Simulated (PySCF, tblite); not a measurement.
# C₅H₁₀O: protonation, NMR shifts, part 2 of 4

tblite 0.8.0 and PySCF 2.14.0. Atoms count from 0. Earlier steps stand in the parts before.

## 8. Harmonic vibrations with GFN2-xTB

Job settings and geometry (Å):

```
{"job": {"kind": "ir", "xc": "GFN2-xTB", "basis": "xTB"}, "charge": 1, "multiplicity": 1}
C      2.034427     0.629289     0.469036
C      0.991169    -0.237047    -0.075263
O      1.341884    -1.066504    -0.969931
C     -0.411227    -0.127768     0.371906
C     -1.235347    -1.384841     0.093470
C     -0.994466     1.083906    -0.402232
H      2.832333     0.794484    -0.254052
H      2.492890     0.102972     1.314545
H      1.644493     1.566046     0.857816
H     -0.437942     0.120947     1.436612
H     -1.393584    -1.543797    -0.973348
H     -2.218927    -1.274376     0.541731
H     -0.776090    -2.267931     0.535103
H     -0.918259     0.938041    -1.476964
H     -2.046095     1.171787    -0.143796
H     -0.498411     2.011785    -0.136235
H      0.635304    -1.669544    -1.287955
```

Log:

```text
mode    cm-1     km/mol
  1      64.3      1.33
  2      93.6      2.96
  3     169.5      1.60
  4     218.2      1.33
  5     253.2      1.12
  6     279.0      3.08
  7     334.0      1.05
  8     416.2      3.95
  9     540.7     13.10
 10     554.9     17.50
 11     743.3    142.82
 12     804.0     10.64
 13     914.0     31.95
 14     939.9     25.71
 15     951.5      7.97
 16     971.6     18.63
 17    1004.1      0.33
 18    1040.0     56.24
 19    1098.6    111.11
 20    1102.4      7.17
 21    1148.8     10.19
 22    1210.7     19.79
 23    1243.7    135.05
 24    1329.5    144.04
 25    1350.5    126.64
 26    1369.0     33.20
 27    1400.4     13.73
 28    1419.0     65.56
 29    1420.6     25.45
 30    1466.3     42.50
 31    1466.8      6.62
 32    1476.7     38.15
 33    1502.7     25.59
 34    1507.5    302.85
 35    2941.9     36.25
 36    2961.6      1.34
 37    3014.3      8.66
 38    3034.8     15.97
 39    3035.3      9.65
 40    3051.5      7.64
 41    3059.7      1.78
 42    3061.8      4.40
 43    3072.1      1.86
 44    3073.6      2.68
 45    3225.7    180.44
ZPE 390.804  H(298)-E 414.581  G(298)-E 308.292 kJ/mol  S 356.50 J/(mol K)
```

The strongest bands and the atoms that carry them (share of the mass-weighted mode):

| cm⁻¹ | km/mol | atoms |
| --- | --- | --- |
| 743 | 142.8 | H16 72 %, O2 11 % |
| 1099 | 111.1 | H9 23 %, C3 17 %, H16 13 %, O2 11 % |
| 1244 | 135.1 | H9 40 %, C1 18 %, H16 11 % |
| 1330 | 144.0 | H7 32 %, H6 28 %, H8 26 %, C0 12 % |
| 1350 | 126.6 | C1 22 %, C3 18 %, H9 13 %, H6 11 % |
| 1419 | 65.6 | H8 25 %, H6 21 %, C1 14 %, C0 14 % |
| 1508 | 302.9 | C1 52 %, O2 21 % |
| 3226 | 180.4 | H16 94 % |

## 9. Optimising the geometry at PBE0-D3(BJ)/def2-SVP

This step treats C5H11O+, `CC(=[OH+])C(C)C`.

Settings changed since step 8:

```diff
@@ -1,2 +1,2 @@
-{"job": {"kind": "ir", "xc": "GFN2-xTB", "basis": "xTB"}, "charge": 1, "multiplicity": 1}
+{"job": {"xc": "PBE0", "basis": "def2-SVP", "d3": "d3bj", "grid": 1, "kind": "geom"}, "charge": 1, "multiplicity": 1}
 C      2.034427     0.629289     0.469036
```

Log:

```text
step   0  E = -271.60570527  max force = 0.013601
step   1  E = -271.60765178  max force = 0.002923
step   2  E = -271.60744786  max force = 0.003356
step   3  E = -271.60782581  max force = 0.000920
step   4  E = -271.60784081  max force = 0.000280
optimisation converged
```

Wall time 31 s (1 thread of Arm Neoverse V2, shared host); peak memory 0.57 GiB.

Step by step: (the energy doesn't fall at every step)

| step | energy from step 0 (eV) | largest force component (eV/Å) |
| --- | --- | --- |
| 0 | 0.0000 | 0.6994 |
| 1 | -0.0530 | 0.1503 |
| 2 | -0.0474 | 0.1726 |
| 3 | -0.0577 | 0.0473 |
| 4 | -0.0581 | 0.0144 |

Distances of close pairs at the start and the end, largest changes first:

| bond | before (Å) | after (Å) | change (Å) |
| --- | --- | --- | --- |
| C4–H10 | 1.090 | 1.105 | +0.015 |
| C5–H15 | 1.085 | 1.098 | +0.013 |
| C5–H13 | 1.087 | 1.100 | +0.013 |
| C0–H7 | 1.096 | 1.109 | +0.012 |
| C5–H14 | 1.086 | 1.099 | +0.012 |
| C4–H12 | 1.089 | 1.101 | +0.012 |
| C4–H11 | 1.087 | 1.098 | +0.012 |
| C3–H9 | 1.094 | 1.104 | +0.011 |

The next job starts from the end point, and lists it.

| at the end point | value |
| --- | --- |
| point group (found at 0.08 Å tolerance) | C1 |
| rotational constants (GHz, main isotopes) | 4.646, 2.914, 2.176 |

## 10. Harmonic vibrations (C₅H₁₁O+, CC(=[OH+])C(C)C, multiplicity 1): PBE0-D3(BJ)/def2-SVP

Job settings and geometry (Å):

```
{"job": {"xc": "PBE0", "basis": "def2-SVP", "d3": "d3bj", "grid": 2, "kind": "hessian"}, "charge": 1, "multiplicity": 1}
C      2.038388     0.678463     0.442974
C      0.997705    -0.208593    -0.079590
O      1.373142    -1.062396    -0.942964
C     -0.419019    -0.144506     0.343222
C     -1.189989    -1.425528     0.054905
C     -1.041643     1.090310    -0.356954
H      2.841201     0.837517    -0.289492
H      2.483740     0.146498     1.307743
H      1.627232     1.622333     0.820400
H     -0.405358     0.066711     1.427173
H     -1.299020    -1.615635    -1.028499
H     -2.214938    -1.330183     0.438279
H     -0.744858    -2.306027     0.543583
H     -1.038274     0.971064    -1.450238
H     -2.085549     1.173926    -0.024683
H     -0.528535     2.026396    -0.099544
H      0.644167    -1.662276    -1.206893
```

Log:

```text
coarse grid: 13336 points
cycle   1  E = -271.4863040814  dE =  8.460e-01  |g| = 5.951e-01  |ddm| = 3.935e+00
cycle   2  E = -271.3995605564  dE =  8.674e-02  |g| = 9.102e-01  |ddm| = 1.319e+00
cycle   3  E = -271.5605646974  dE = -1.610e-01  |g| = 1.203e-01  |ddm| = 7.515e-01
cycle   4  E = -271.5634209155  dE = -2.856e-03  |g| = 4.239e-02  |ddm| = 1.439e-01
cycle   5  E = -271.5638169978  dE = -3.961e-04  |g| = 7.407e-03  |ddm| = 4.434e-02
cycle   6  E = -271.5638288775  dE = -1.188e-05  |g| = 2.321e-03  |ddm| = 1.021e-02
cycle   7  E = -271.5638301753  dE = -1.298e-06  |g| = 3.409e-04  |ddm| = 2.454e-03
final grid: 126344 points
cycle   8  E = -271.6078055010  dE = -3.508e-05  |g| = 9.299e-03  |ddm| = 3.871e-02
cycle   9  E = -271.6077835514  dE =  2.195e-05  |g| = 1.398e-02  |ddm| = 1.927e-02
cycle  10  E = -271.6078249255  dE = -4.137e-05  |g| = 1.792e-03  |ddm| = 1.188e-02
cycle  11  E = -271.6078255818  dE = -6.563e-07  |g| = 1.353e-04  |ddm| = 1.470e-03
cycle  12  E = -271.6078255856  dE = -3.760e-09  |g| = 7.325e-05  |ddm| = 2.894e-04
cycle  13  E = -271.6078255869  dE = -1.275e-09  |g| = 1.965e-05  |ddm| = 9.481e-05
cycle  14  E = -271.6078255870  dE = -9.868e-11  |g| = 2.582e-06  |ddm| = 2.291e-05
converged SCF energy = -271.6078255870

mode    cm-1
  1      65.0
  2     112.1
  3     196.8
  4     236.5
  5     254.9
  6     286.1
  7     341.7
  8     436.7
  9     571.0
 10     587.6
 11     771.9
 12     817.4
 13     899.4
 14     932.7
 15     961.7
 16     968.2
 17    1019.0
 18    1078.8
 19    1117.2
 20    1145.0
 21    1185.3
 22    1256.0
 23    1317.6
 24    1350.1
 25    1370.4
 26    1390.0
 27    1404.7
 28    1431.4
 29    1452.2
 30    1457.2
 31    1470.9
 32    1481.3
 33    1522.6
 34    1636.7
 35    3038.2
 36    3040.0
 37    3075.6
 38    3079.5
 39    3140.2
 40    3150.8
 41    3179.2
 42    3183.3
 43    3192.7
 44    3222.9
 45    3638.8
ZPE 403.544  H(298)-E 426.736  G(298)-E 321.624 kJ/mol  S 352.55 J/(mol K)
```

Run time: 6.8 min. Hardware: 1 thread of Arm Neoverse V2, shared host; peak memory 2 GiB.

Zero-point energy 403.54 kJ/mol (xTB gave 390.80).

## 11. Single point (C5H11O+, CC(=[OH+])C(C)C, multiplicity 1): wB97X-D3(BJ)/def2-TZVP

Geometry: PBE0-D3(BJ)/def2-SVP.

Settings changed since step 10:

```diff
@@ -1,2 +1,2 @@
-{"job": {"xc": "PBE0", "basis": "def2-SVP", "d3": "d3bj", "grid": 2, "kind": "hessian"}, "charge": 1, "multiplicity": 1}
+{"job": {"kind": "sp", "xc": "wB97X", "basis": "def2-TZVP", "d3": "d3bj", "grid": 2}, "charge": 1, "multiplicity": 1}
 C      2.038388     0.678463     0.442974
```

Log:

```text
coarse grid: 13336 points
cycle   1  E = -272.2695383770  dE =  1.215e+00  |g| = 6.298e-01  |ddm| = 2.774e+00
cycle   2  E = -272.2822391087  dE = -1.270e-02  |g| = 6.692e-01  |ddm| = 9.336e-01
cycle   3  E = -272.3604900728  dE = -7.825e-02  |g| = 7.938e-02  |ddm| = 3.689e-01
cycle   4  E = -272.3615493897  dE = -1.059e-03  |g| = 3.498e-02  |ddm| = 8.967e-02
cycle   5  E = -272.3617938044  dE = -2.444e-04  |g| = 4.917e-03  |ddm| = 4.311e-02
cycle   6  E = -272.3618013693  dE = -7.565e-06  |g| = 1.364e-03  |ddm| = 1.084e-02
final grid: 126344 points
cycle   7  E = -272.3462377946  dE = -6.636e-05  |g| = 4.687e-03  |ddm| = 4.994e-02
cycle   8  E = -272.3462387481  dE = -9.535e-07  |g| = 4.433e-03  |ddm| = 7.414e-03
cycle   9  E = -272.3462421425  dE = -3.394e-06  |g| = 6.742e-04  |ddm| = 2.601e-03
cycle  10  E = -272.3462422194  dE = -7.697e-08  |g| = 2.427e-04  |ddm| = 7.931e-04
cycle  11  E = -272.3462422345  dE = -1.507e-08  |g| = 3.891e-05  |ddm| = 3.007e-04
cycle  12  E = -272.3462422352  dE = -6.783e-10  |g| = 1.510e-05  |ddm| = 9.298e-05
converged SCF energy = -272.3462422352
```

It took 15 s on 1 thread of Arm Neoverse V2, shared host; peak memory 1.1 GiB.

## 12. Single point (C5H10O): wB97X-D3(BJ)/def2-TZVP in tetrahydrofuran

Geometry: PBE0-D3(BJ)/def2-SVP.

Job settings and geometry (Å):

```
{"job": {"kind": "sp", "xc": "wB97X", "basis": "def2-TZVP", "d3": "d3bj", "grid": 2, "solvent": "tetrahydrofuran"}, "charge": 0, "multiplicity": 1}
C      2.065635     0.505615     0.356639
C      0.974301    -0.265127    -0.342993
O      1.193968    -0.924803    -1.330568
C     -0.427883    -0.159871     0.247724
C     -1.247809    -1.400449    -0.066482
C     -1.090348     1.108735    -0.299404
H      2.972416     0.519681    -0.260835
H      2.290500     0.014895     1.318272
H      1.747231     1.532828     0.590986
H     -0.323198    -0.044511     1.341826
H     -1.301102    -1.552642    -1.154361
H     -2.270775    -1.303710     0.327502
H     -0.794867    -2.303796     0.368882
H     -1.192873     1.043621    -1.394124
H     -2.096532     1.232549     0.129125
H     -0.513389     2.016837    -0.065808
```

Log:

```text
final grid: 120968 points
cycle   1  E = -272.0186511107  dE = -8.080e-04  |g| = 3.233e-02  |ddm| = 1.664e-01
cycle   2  E = -272.0186211119  dE =  3.000e-05  |g| = 3.888e-02  |ddm| = 5.731e-02
cycle   3  E = -272.0188724588  dE = -2.513e-04  |g| = 3.264e-03  |ddm| = 2.495e-02
cycle   4  E = -272.0188780664  dE = -5.608e-06  |g| = 9.265e-04  |ddm| = 1.151e-02
cycle   5  E = -272.0188784954  dE = -4.290e-07  |g| = 3.104e-04  |ddm| = 3.899e-03
cycle   6  E = -272.0188785287  dE = -3.323e-08  |g| = 7.942e-05  |ddm| = 9.104e-04
cycle   7  E = -272.0188785324  dE = -3.686e-09  |g| = 1.982e-05  |ddm| = 4.996e-04
converged SCF energy = -272.0188785324
```

Run time: 13 s. Hardware: 1 thread of Arm Neoverse V2, shared host; peak memory 1.3 GiB.

## 13. Single point (C₅H₁₁O+, CC(=[OH+])C(C)C, multiplicity 1): wB97X-D3(BJ)/def2-TZVP in tetrahydrofuran

Geometry: PBE0-D3(BJ)/def2-SVP.

Job settings and geometry (Å):

```
{"job": {"kind": "sp", "xc": "wB97X", "basis": "def2-TZVP", "d3": "d3bj", "grid": 2, "solvent": "tetrahydrofuran"}, "charge": 1, "multiplicity": 1}
C      2.038388     0.678463     0.442974
C      0.997705    -0.208593    -0.079590
O      1.373142    -1.062396    -0.942964
C     -0.419019    -0.144506     0.343222
C     -1.189989    -1.425528     0.054905
C     -1.041643     1.090310    -0.356954
H      2.841201     0.837517    -0.289492
H      2.483740     0.146498     1.307743
H      1.627232     1.622333     0.820400
H     -0.405358     0.066711     1.427173
H     -1.299020    -1.615635    -1.028499
H     -2.214938    -1.330183     0.438279
H     -0.744858    -2.306027     0.543583
H     -1.038274     0.971064    -1.450238
H     -2.085549     1.173926    -0.024683
H     -0.528535     2.026396    -0.099544
H      0.644167    -1.662276    -1.206893
```

Log:

```text
final grid: 126344 points
cycle   1  E = -272.4274184218  dE = -7.883e-04  |g| = 1.801e-02  |ddm| = 2.602e-01
cycle   2  E = -272.4274748075  dE = -5.639e-05  |g| = 1.427e-02  |ddm| = 5.810e-02
cycle   3  E = -272.4275155272  dE = -4.072e-05  |g| = 3.241e-03  |ddm| = 1.223e-02
cycle   4  E = -272.4275180850  dE = -2.558e-06  |g| = 1.313e-03  |ddm| = 7.409e-03
cycle   5  E = -272.4275186370  dE = -5.519e-07  |g| = 2.616e-04  |ddm| = 3.930e-03
cycle   6  E = -272.4275186687  dE = -3.175e-08  |g| = 6.652e-05  |ddm| = 6.371e-04
cycle   7  E = -272.4275186722  dE = -3.431e-09  |g| = 2.643e-05  |ddm| = 2.483e-04
converged SCF energy = -272.4275186722
```

It took 14 s on 1 thread of Arm Neoverse V2, shared host; peak memory 1.4 GiB.

## 14. Single point (C₅H₁₀O): wB97X-D3(BJ)/def2-TZVP in 1,4-dioxane

Geometry: PBE0-D3(BJ)/def2-SVP.

Job settings and geometry (Å):

```
{"job": {"kind": "sp", "xc": "wB97X", "basis": "def2-TZVP", "d3": "d3bj", "grid": 2, "solvent": "1,4-dioxane"}, "charge": 0, "multiplicity": 1}
C      2.065635     0.505615     0.356639
C      0.974301    -0.265127    -0.342993
O      1.193968    -0.924803    -1.330568
C     -0.427883    -0.159871     0.247724
C     -1.247809    -1.400449    -0.066482
C     -1.090348     1.108735    -0.299404
H      2.972416     0.519681    -0.260835
H      2.290500     0.014895     1.318272
H      1.747231     1.532828     0.590986
H     -0.323198    -0.044511     1.341826
H     -1.301102    -1.552642    -1.154361
H     -2.270775    -1.303710     0.327502
H     -0.794867    -2.303796     0.368882
H     -1.192873     1.043621    -1.394124
H     -2.096532     1.232549     0.129125
H     -0.513389     2.016837    -0.065808
```

Log:

```text
final grid: 120968 points
cycle   1  E = -272.0154915970  dE = -2.249e-04  |g| = 1.893e-02  |ddm| = 9.516e-02
cycle   2  E = -272.0154665195  dE =  2.508e-05  |g| = 2.391e-02  |ddm| = 3.448e-02
cycle   3  E = -272.0155613131  dE = -9.479e-05  |g| = 1.479e-03  |ddm| = 1.567e-02
cycle   4  E = -272.0155622741  dE = -9.610e-07  |g| = 5.230e-04  |ddm| = 4.440e-03
cycle   5  E = -272.0155624076  dE = -1.334e-07  |g| = 1.814e-04  |ddm| = 2.348e-03
cycle   6  E = -272.0155624185  dE = -1.097e-08  |g| = 4.420e-05  |ddm| = 5.228e-04
cycle   7  E = -272.0155624196  dE = -1.041e-09  |g| = 1.181e-05  |ddm| = 2.578e-04
converged SCF energy = -272.0155624196
```

Run time: 13 s. Hardware: 1 thread of Arm Neoverse V2, shared host; peak memory 1.4 GiB.

## 15. Single point (C5H11O+, CC(=[OH+])C(C)C, multiplicity 1): wB97X-D3(BJ)/def2-TZVP in 1,4-dioxane

Geometry: PBE0-D3(BJ)/def2-SVP.

Job settings and geometry (Å):

```
{"job": {"kind": "sp", "xc": "wB97X", "basis": "def2-TZVP", "d3": "d3bj", "grid": 2, "solvent": "1,4-dioxane"}, "charge": 1, "multiplicity": 1}
C      2.038388     0.678463     0.442974
C      0.997705    -0.208593    -0.079590
O      1.373142    -1.062396    -0.942964
C     -0.419019    -0.144506     0.343222
C     -1.189989    -1.425528     0.054905
C     -1.041643     1.090310    -0.356954
H      2.841201     0.837517    -0.289492
H      2.483740     0.146498     1.307743
H      1.627232     1.622333     0.820400
H     -0.405358     0.066711     1.427173
H     -1.299020    -1.615635    -1.028499
H     -2.214938    -1.330183     0.438279
H     -0.744858    -2.306027     0.543583
H     -1.038274     0.971064    -1.450238
H     -2.085549     1.173926    -0.024683
H     -0.528535     2.026396    -0.099544
H      0.644167    -1.662276    -1.206893
```

Log:

```text
final grid: 126344 points
cycle   1  E = -272.3970386787  dE = -2.276e-04  |g| = 1.033e-02  |ddm| = 1.488e-01
cycle   2  E = -272.3970535675  dE = -1.489e-05  |g| = 8.386e-03  |ddm| = 2.863e-02
cycle   3  E = -272.3970676915  dE = -1.412e-05  |g| = 1.734e-03  |ddm| = 6.939e-03
cycle   4  E = -272.3970683047  dE = -6.132e-07  |g| = 6.331e-04  |ddm| = 3.273e-03
cycle   5  E = -272.3970684266  dE = -1.219e-07  |g| = 1.375e-04  |ddm| = 1.849e-03
cycle   6  E = -272.3970684349  dE = -8.372e-09  |g| = 3.285e-05  |ddm| = 3.398e-04
converged SCF energy = -272.3970684349
```

It took 12 s on 1 thread of Arm Neoverse V2, shared host; peak memory 1.4 GiB.

## 16. Protonation: wB97X-D3(BJ)/def2-TZVP

This step combines the energies above: geometries from PBE0-D3(BJ)/def2-SVP, zero-point and thermal terms from PBE0-D3(BJ)/def2-SVP.

Job settings and geometry (Å):

```
{"job": {"kind": "pa", "geom": {"xc": "PBE0", "basis": "def2-SVP", "d3": "d3bj", "grid": 1}, "hess": 1, "level": {"xc": "wB97X", "basis": "def2-TZVP", "d3": "d3bj", "solvents": ["tetrahydrofuran", "1,4-dioxane"]}}, "charge": 0, "multiplicity": 1}
C      2.065635     0.505615     0.356639
C      0.974301    -0.265127    -0.342993
O      1.193968    -0.924803    -1.330568
C     -0.427883    -0.159871     0.247724
C     -1.247809    -1.400449    -0.066482
C     -1.090348     1.108735    -0.299404
H      2.972416     0.519681    -0.260835
H      2.290500     0.014895     1.318272
H      1.747231     1.532828     0.590986
H     -0.323198    -0.044511     1.341826
H     -1.301102    -1.552642    -1.154361
H     -2.270775    -1.303710     0.327502
H     -0.794867    -2.303796     0.368882
H     -1.192873     1.043621    -1.394124
H     -2.096532     1.232549     0.129125
H     -0.513389     2.016837    -0.065808
```

Output (the driver's rows laid out field by field):

```text
protonation site by site, wB97X-D3(BJ)/def2-TZVP // PBE0-D3(BJ)/def2-SVP

row 1
  formula                 C5H11O
  charge                  1
  multiplicity            1
  smiles                  CC(=[OH+])C(C)C
  kept                    yes
  pieces                  1
  point_group             C1
  atom                    2
  element                 O
  electronic              877.8
  enthalpy                850.64
  free_energy             818.59
  solution                tetrahydrofuran 1013.68, 1,4-dioxane 942.43
  share_gas               1.0
  share_solution          tetrahydrofuran 1.0, 1,4-dioxane 1.0
```

Run time: 15 min. Hardware: 1 thread of Arm Neoverse V2, shared host; peak memory 1.4 GiB.

Energy given off on adding a proton (kJ/mol, gas phase, 298 K for the thermal columns):

| site | product | electronic | enthalpy | free energy |
| --- | --- | --- | --- | --- |
| O2 | CC(=[OH+])C(C)C | 877.8 | 850.6 | 818.6 |

Free energies in a continuum (kJ/mol, same sign; the bare proton is left unsolvated, so these are no solution acidities or basicities): 1,4-dioxane: O2 942.4; tetrahydrofuran: O2 1013.7.

[end of part 2 of 4]
